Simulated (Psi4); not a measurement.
C$_{3}$H$_{9}$N, charge -1, doublet, at the geometry of the source list (a state made from the parent by changing its charge; the spin is typed, not shown lowest) (a gas-phase anion, which may not be bound at this level); PBE/6-31G in Psi4.

Here is a job for Psi4.
```
memory 2 GB

molecule {
-1 2
C    -0.35760000    1.30020000    0.29480000
N    -0.13680000   -0.12320000    0.43870000
C     1.26680000   -0.45270000    0.30920000
C    -0.94200000   -0.87700000   -0.49870000
H    -0.06670000    1.67800000   -0.69890000
H     0.22140000    1.82880000    1.05040000
H    -1.41340000    1.51470000    0.45250000
H     1.67370000   -0.20010000   -0.68350000
H     1.39910000   -1.52030000    0.47740000
H     1.83160000    0.09110000    1.06470000
H    -0.69290000   -0.65480000   -1.54910000
H    -0.79050000   -1.94100000   -0.32350000
H    -1.99270000   -0.64360000   -0.33410000
}

set {
  basis 6-31g
  reference uks
}

energy('pbe')
print_variables()
```

What the program printed (banner, timings and long lists left out):

```
   => Loading Basis Set <=

    Name: 6-31G
    Role: ORBITAL
    Keyword: BASIS

         ---------------------------------------------------------
                                   SCF
               by Justin Turney, Rob Parrish, Andy Simmonett
                          and Daniel G. A. Smith
                              UKS Reference
         ---------------------------------------------------------

  ==> Geometry <==

    Molecular point group: c1
    Full point group: C1

    Geometry (in Angstrom), charge = -1, multiplicity = 2:

       Center              X                  Y                   Z               Mass
    ------------   -----------------  -----------------  -----------------  -----------------
         C           -0.321402831661     1.332789622680     0.178700716097    12.000000000000
         N           -0.100602831661    -0.090610377320     0.322600716097    14.003074004430
         C            1.302997168339    -0.420110377320     0.193100716097    12.000000000000
         C           -0.905802831661    -0.844410377320    -0.614799283903    12.000000000000
         H           -0.030502831661     1.710589622680    -0.814999283903     1.007825032230
         H            0.257597168339     1.861389622680     0.934300716097     1.007825032230
         H           -1.377202831661     1.547289622680     0.336400716097     1.007825032230
         H            1.709897168339    -0.167510377320    -0.799599283903     1.007825032230
         H            1.435297168339    -1.487710377320     0.361300716097     1.007825032230
         H            1.867797168339     0.123689622680     0.948600716097     1.007825032230
         H           -0.656702831661    -0.622210377320    -1.665199283903     1.007825032230
         H           -0.754302831661    -1.908410377320    -0.439599283903     1.007825032230
         H           -1.956502831661    -0.611010377320    -0.450199283903     1.007825032230

  Running in c1 symmetry.

  Rotational constants: A =      0.29362  B =      0.29362  C =      0.16656 [cm^-1]
  Rotational constants: A =   8802.65268  B =   8802.56484  C =   4993.28766 [MHz]
  Nuclear repulsion =  139.207885432741790

  Charge       = -1
  Multiplicity = 2
  Electrons    = 35
  Nalpha       = 18
  Nbeta        = 17

  ==> Algorithm <==

  SCF Algorithm Type is DF.
  DIIS enabled.
  MOM disabled.
  Fractional occupation disabled.
  Guess Type is SAD.
  Energy threshold   = 1.00e-06
  Density threshold  = 1.00e-06
[...]
      Ntotal   =   35.0000151885 ; deviation = 1.519e-05

   @Spin Contamination Metric:   9.768299998E-04
   @S^2 Expected:                7.500000000E-01
   @S^2 Observed:                7.509768300E-01
   @S   Expected:                5.000000000E-01
   @S   Observed:                5.000000000E-01

    Orbital Energies [Eh]
    ---------------------

    Alpha Occupied:

[...]
    Alpha Virtual:

[...]
    Beta Occupied:

[...]
    Beta Virtual:

[...]
      54A      1.837540

    Final Occupation by Irrep:
              A
    DOCC [    17 ]
    SOCC [     1 ]
    NA   [    18 ]
    NB   [    17 ]

  @DF-UKS Final Energy:  -174.02801300826727

   => Energetics <=

    Nuclear Repulsion Energy =            139.2078854327417901
    One-Electron Energy =                -515.8967531299078928
    Two-Electron Energy =                 229.2212342663708000
    DFT Exchange-Correlation Energy =     -26.5603795774719984
    Empirical Dispersion Energy =           0.0000000000000000
    VV10 Nonlocal Energy =                  0.0000000000000000
    Total Energy =                       -174.0280130082672656

  UHF NO Occupations:
  HONO-2 :   16  A 1.9999068
  HONO-1 :   17  A 1.9998618
  HONO-0 :   18  A 1.0000000
  LUNO+0 :   19  A 0.0001382
  LUNO+1 :   20  A 0.0000932
  LUNO+2 :   21  A 0.0000932
  LUNO+3 :   22  A 0.0000428

Computation Completed

Properties will be evaluated at   0.000000,   0.000000,   0.000000 [a0]

Properties computed using the SCF density matrix

 Multipole Moments:

 ------------------------------------------------------------------------------------
     Multipole            Electronic (a.u.)      Nuclear  (a.u.)        Total (a.u.)
 ------------------------------------------------------------------------------------

 L = 1.  Multiply by 2.5417464519 to convert [e a0] to [Debye]
 Dipole X            :         -0.4551742            0.4646907            0.0095165
 Dipole Y            :         -0.4096990            0.4184745            0.0087755
 Dipole Z            :          1.4599519           -1.4905700           -0.0306180
 Magnitude           :                                                    0.0332421

 ------------------------------------------------------------------------------------

  Variable Map:
  ----------------------------------------------------------------------------
[...]
  Array Variable Map:
  ----------------------------------------------------------------------------
[...]
[...]
```
